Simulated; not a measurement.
# Smallest direct gap on the k points sampled of wurtzite BeO at several levels of theory

No measured value is used here.

| level (code) | value (eV) | cell (Å³/atom) |
|---|---|---|
| PBE | ? | 6.90 |
| PBE-D3(BJ) | 7.70 | 6.85 |
| LC-ωPBE | 15.35 | 6.83 |
| Hartree–Fock | 18.95 | 6.90 |
| G0W0@HSE06 | 11.47 | 6.90 |

### Question
Some entries are withheld; supply them.

### Answer

- PBE, value (eV): 7.61

Computed values are for a static lattice.  G0W0@HSE06: GW on a hybrid start was not checked against another program. Values are at the measured cell; PBE-D3(BJ) at the level's own relaxed cell; LC-ωPBE at the level's own equilibrium cell. Cutoffs and k meshes differ between the levels. The program's density-functional and Hartree–Fock values are scalar-relativistic unless marked +SOC, with PAW data made under PBE.
